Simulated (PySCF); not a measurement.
Compound: ethylisocyanate, C₃H₅NO.
Structure used (PBE0-D3(BJ)/def2-TZVP), in Å, numbered top down from 1:
```
atom  x, y, z in Å
C1    -1.066   -0.433    0.057
C2    -0.199    0.803   -0.072
N3     1.189    0.503   -0.280
C4     1.978   -0.362   -0.041
O5     2.833   -1.140    0.133
H6    -2.110   -0.147    0.198
H7    -0.997   -1.050   -0.841
H8    -0.759   -1.037    0.914
H9    -0.532    1.416   -0.912
H10   -0.286    1.427    0.823
```

All values: wB97X-D/pcSseg-2 (PySCF, non-relativistic), on one gas-phase PBE0-D3(BJ)/def2-TZVP geometry that isn't relaxed in the solvent. The solvent is an IEF-PCM continuum (cavity from Bondi-type radii × 1.2). The model holds no explicit solvent molecules, cavitation or dispersion.

Gas phase at wB97X-D/pcSseg-2: HOMO -9.87 eV, LUMO 2.00 eV, dipole 3.16 D.

Problem. What does the continuum do to the energy, the frontier levels and the dipole at wB97X-D/pcSseg-2 in chloroform?

Solution. 
```json
{"solvent": "chloroform", "ε": "4.711", "E(solvent) − E(gas) (kcal/mol)": "-2.75", "polarisation term (kcal/mol)": "-3.09", "distortion of the solute (kcal/mol)": "0.34", "HOMO (eV)": "-9.87", "LUMO (eV)": "2.20", "dipole (D)": "3.72"}
```

Polarisation term: ½ Σ q·V over the induced surface charges. Distortion: the rise of the solute's own energy as its density leaves the gas-phase optimum.

Problem. Which radius a makes the point-dipole formula ΔE = −[(ε − 1)/(2ε + 1)]·μ²/a³ give the value in chloroform, with the gas-phase dipole?

Solution. μ = 1.242 au and |ΔE| = 0.00439 Eh give a = 2.65 Å; the farthest nucleus lies 3.05 Å from the centroid of the nuclei, so such a sphere wouldn't even hold the nuclei. The formula assumes a rigid point dipole at the centre of a sphere.

Problem. Give the dipole vector in the frame of the coordinates (D, pointing from negative to positive charge), gas and chloroform.

Solution. Gas (-2.99, 0.98, 0.19), solvent (-3.51, 1.21, 0.22). Its length changes by +18 % and its direction by less than 1°.

Hardware: an Arm Neoverse V1 with one thread, on a shared host. Cost: 34 s wall, 1.0 GiB resident at most. This is the whole shielding run at wB97X-D/pcSseg-2 in chloroform, SCF included.

Note: wB97X-D ran without an empirical dispersion term, which enters the total energy and its gradient alone.
